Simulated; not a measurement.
Spin states of water, started from a rough parent molecule geometry. Each multiplicity (1, 3) was relaxed separately, from its own PBE0/def2-TZVP geometry; that of the singlet:

```xyz
3

O      0.0042     0.3890    -0.0008
H     -0.7638    -0.1863    -0.0083
H      0.7596    -0.2026     0.0091
```

Charge 0. Energies are electronic, without zero-point terms. Runs at multiplicity 5 are not shown (unconverged, doubtful or too high), so this orders the listed states alone. The multiplicity alone is fixed; the spatial state is the one that the search reached.

Results with frozen-core CCSD(T)/def2-TZVP (unrestricted):

```json
[
 {"state": "singlet", "ΔE (kcal/mol)": "0.0", "<S²> of the reference": "0.00", "point group": "C2v", "bonding": "same bonds", "Hessian": "minimum"},
 {"state": "triplet", "ΔE (kcal/mol)": "119.3", "<S²> of the reference": "2.01", "point group": "Cs", "bonding": "complex of HO + H (closest contact H···H 3.1 Å), [H].[OH]", "Hessian": "not converged to a minimum (a soft mode at 36i cm⁻¹ is left)"}
]
```

- singlet: Bonds (Å): O1–H2 0.963, O1–H3 0.963; angles (°): H2–O1–H3 104.5.
- triplet: Distances (Å): O1–H2 0.976; closest contact between the pieces: H2···H3 3.05.

triplet: Which piece holds the spin is not read from the run.
triplet: Distances between the pieces and their soft modes are only loosely converged.
